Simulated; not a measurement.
Sb2O3 (Pccn, No. 56), treated with LDA (plane waves, PAW).

Numerical settings: plane-wave cutoff 520 eV, 8×6×4 k mesh (along the axes of the cell as run), Fermi–Dirac smearing 0.01 eV, scalar-relativistic PAW data made under PBE.

Equation-of-state points:

```tsv
V (Å³/atom)	E − E_lowest (meV/atom)	P (GPa)
14.916	3.12	1.719
15.227	0.72	0.779
15.537	0.00	-0.007
15.848	0.67	-0.662
16.159	2.49	-1.199
```

### Question
Estimate the bulk modulus from the pressures at 15.227 and 15.848 Å³/atom, and compare it with a fit to all energies.

### Answer
B = −V dP/dV. Between V = 15.227 and 15.848 Å³/atom, dP/dV = (-0.662 − (0.779))/(15.848 − 15.227) = -2.32 GPa per Å³/atom; at the midpoint 15.538 Å³/atom this gives B ≈ 36.1 GPa. The third-order Birch–Murnaghan fit gives V0 = 15.533 Å³/atom, B0 = 35.9 GPa, B′ = 8.3, which lies within 1 % of that estimate.

Shape and atoms are relaxed at each volume.

Note: the relaxation could not lower the start's symmetry, so the cell can be a saddle point above a distorted one; the volume lies 6 % below that of the published cell.

Spin–orbit coupling is not included.

The result took about 60 core-minutes (a rough figure).
